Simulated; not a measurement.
System: CH$_{2}$ClF$_{2}$Si (charge 0, doublet). It need not be the lowest isomer of its formula. 
Geometry from a B3LYP-D3(BJ)/def2-TZVP optimisation:
SMILES: [CH2][Si](F)(F)Cl
```xyz
7

C     -1.9698     0.1315     0.0967
Si    -0.1631     0.2562     0.1820
F      0.3370     0.1624     1.6837
F      0.3334     1.6433    -0.4041
Cl     0.7734    -1.2212    -0.8676
H     -2.5409     0.5975    -0.6966
H     -2.5383    -0.4641     0.8001
```
Charge 0, spin multiplicity 2.


Property: enthalpy of formation at 298 K (from the atomisation energy, B3LYP-D3(BJ)/def2-TZVP harmonic zero-point and thermal terms from the program, and the atoms' enthalpies of formation in the G2/97 table, which holds older values for B and Si; no spin-orbit terms, and no core term in the frozen-core levels), in kcal/mol. Cores are frozen in the correlated levels unless marked. Open shells are spin-unrestricted. No spin-orbit coupling. Non-relativistic. The coupled-cluster limit lacks core correlation, which all-electron functionals hold. Basis-set limits of correlation are two-point, X^-3; Hartree-Fock from the larger set. The bracket is a focal-point correction in the basis named.

```json
[
 {"level": "PBE0/STO-3G", "program": "unnamed code", "enthalpy of formation at 298 K (kcal/mol)": "-209.8"},
 {"level": "HSE06/def2-TZVPD", "program": "unnamed code", "enthalpy of formation at 298 K (kcal/mol)": "-191.9"},
 {"level": "MP2/6-31G*", "program": "unnamed code", "enthalpy of formation at 298 K (kcal/mol)": "-160.8"},
 {"level": "RI-MP2/CBS(cc-pV(T+d)Z,cc-pV(Q+d)Z)", "program": "unnamed code", "enthalpy of formation at 298 K (kcal/mol)": "-223.3"}
]
```

What does RI-MP2/CBS(cc-pV(T+d)Z,cc-pV(Q+d)Z)+[CCSD(T)-MP2]/cc-pV(T+d)Z give?

-200.1 kcal/mol
